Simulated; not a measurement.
From input file to script: CH4BN, SMILES B1CN1.

```yaml
crystal:
  periodic: [false, false, false]
  atoms:
    - { symbol: B, position_ang: [-0.7193, -0.4762, -0.4113] }
    - { symbol: C, position_ang: [0.1808, 0.6228, 0.2142] }
    - { symbol: "N", position_ang: [0.4495, -0.7397, 0.4646] }
    - { symbol: H, position_ang: [-1.7965, -0.6924, -0.75] }
    - { symbol: H, position_ang: [0.9022, 1.1072, -0.4997] }
    - { symbol: H, position_ang: [-0.2202, 1.1622, 1.1058] }
    - { symbol: H, position_ang: [1.2648, -1.0519, -0.1692] }
basis:
  gaussian:
    orbitals: def2-SVP
hamiltonian:
  xc: blyp
md:
  timestep: 0.25
  n_steps: 30
  ensemble: nve
  temperature: 500.0
  initial_velocities: maxwell_boltzmann
  seed: 70
```

`run_md.py`
```python
"""Molecular dynamics of one CH4BN molecule."""

import dft as az
from ase import Atoms
import numpy as np

atoms = Atoms(["B", "C", "N", "H", "H", "H", "H"], positions=[
    [-0.7193, -0.4762, -0.4113],
    [0.1808, 0.6228, 0.2142],
    [0.4495, -0.7397, 0.4646],
    [-1.7965, -0.6924, -0.75],
    [0.9022, 1.1072, -0.4997],
    [-0.2202, 1.1622, 1.1058],
    [1.2648, -1.0519, -0.1692],
])
molecule = az.Crystal.molecule_from_ase(atoms)

setup = (
    molecule.calculation()
    .basis(gaussian="def2-SVP")
    .functional("blyp")
    .md("nve", timestep=0.25, steps=30, temperature=500, initial_velocities="maxwell_boltzmann", seed=70)
)
frames = []
result = setup.session().plan().execute(on_event=lambda e: frames.append(e["data"]) if e["event"] == "md_step" else None)
print("t (fs)   E_pot (eV)      E_kin (eV)   T (K)   d(0-1) (A)")
for f in frames[::1]:
    xyz = np.array(f["positions_ang"])
    print(f"{f['time_fs']:6.2f} {f['lagrangian_ev']:14.5f} {f['e_kin_ev']:10.5f} {f['temperature_k']:8.1f} {np.linalg.norm(xyz[0] - xyz[1]):9.4f}")
kept = np.array([f["conserved_ev"] for f in frames])
print(f"conserved energy moves by at most {1000 * np.ptp(kept):.3f} meV")
symbols = [site.symbol for site in molecule.cartesian_sites]
with open("last_frame.xyz", "w") as handle:
    handle.write(f"{len(symbols)}\nt = {frames[-1]['time_fs']} fs\n")
    handle.writelines("{:2s} {:10.5f} {:10.5f} {:10.5f}\n".format(s, *xyz) for s, xyz in zip(symbols, frames[-1]["positions_ang"]))
```

```console
$ python run_md.py
t (fs)   E_pot (eV)      E_kin (eV)   T (K)   d(0-1) (A)
  0.00    -3262.46462    0.32315    500.0    1.5522
  0.25    -3262.50207    0.36050    557.8    1.5510
  0.50    -3262.54029    0.39860    616.7    1.5497
  0.75    -3262.57748    0.43567    674.1    1.5484
  1.00    -3262.61191    0.47000    727.2    1.5470
  1.25    -3262.64209    0.50011    773.8    1.5455
  1.50    -3262.66692    0.52490    812.2    1.5440
  1.75    -3262.68586    0.54383    841.5    1.5425
  2.00    -3262.69900    0.55703    861.9    1.5410
  2.25    -3262.70720    0.56531    874.7    1.5395
  2.50    -3262.71193    0.57017    882.2    1.5379
  2.75    -3262.71520    0.57357    887.5    1.5364
  3.00    -3262.71918    0.57768    893.8    1.5349
  3.25    -3262.72589    0.58448    904.4    1.5335
  3.50    -3262.73680    0.59544    921.3    1.5321
  3.75    -3262.75256    0.61118    945.7    1.5307
  4.00    -3262.77290    0.63145    977.0    1.5294
  4.25    -3262.79667    0.65512   1013.6    1.5282
  4.50    -3262.82217    0.68049   1052.9    1.5270
  4.75    -3262.84744    0.70564   1091.8    1.5260
  5.00    -3262.87062    0.72873   1127.5    1.5250
  5.25    -3262.89027    0.74833   1157.9    1.5241
  5.50    -3262.90550    0.76355   1181.4    1.5233
  5.75    -3262.91602    0.77410   1197.7    1.5226
  6.00    -3262.92210    0.78023   1207.2    1.5219
  6.25    -3262.92442    0.78261   1210.9    1.5214
  6.50    -3262.92395    0.78221   1210.3    1.5210
  6.75    -3262.92178    0.78012   1207.1    1.5207
  7.00    -3262.91905    0.77746   1202.9    1.5205
  7.25    -3262.91679    0.77525   1199.5    1.5204
  7.50    -3262.91588    0.77439   1198.2    1.5204
conserved energy moves by at most 0.662 meV
```

Reading the output:
- Total energies depend on the basis set; only differences at equal settings carry meaning.
- The trajectory is only some femtoseconds long, so its temperature is not equilibrated; where the script doesn't relax first, it starts from a rough generated geometry.
- The temperature counts the internal degrees of freedom alone.
- It ran for 37 s on 1 thread of Arm Neoverse V1 (shared host), peak memory 0.16 GiB.

(Lines on the test bed's own set-up are left out of the output.)
